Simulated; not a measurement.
Pyrite RuS₂: smallest direct gap on the k points sampled by level of theory

No measured value is used here.

Put these levels in order of the smallest direct gap on the k points sampled that they give for pyrite RuS₂, smallest first: BLYP, PBE0, PBEsol+SOC.

PBEsol+SOC (0.71 eV), BLYP (0.86 eV), PBE0 (2.58 eV)

At these levels the smallest gap is indirect and lower: PBEsol+SOC 0.47, BLYP 0.58, PBE0 2.21 eV. Computed values are for a static lattice. Spin–orbit coupling is included only where a level's name says +SOC; with heavier elements it mostly lowers gaps and can invert bands. The crystal itself was run without spin with BLYP, PBE0; a magnetic state was not tried in these runs. Values are at the measured cell (atoms relaxed with PBEsol). Cutoffs and k meshes differ between the levels. The program's density-functional and Hartree–Fock values are scalar-relativistic unless marked +SOC, with PAW data made under PBE.
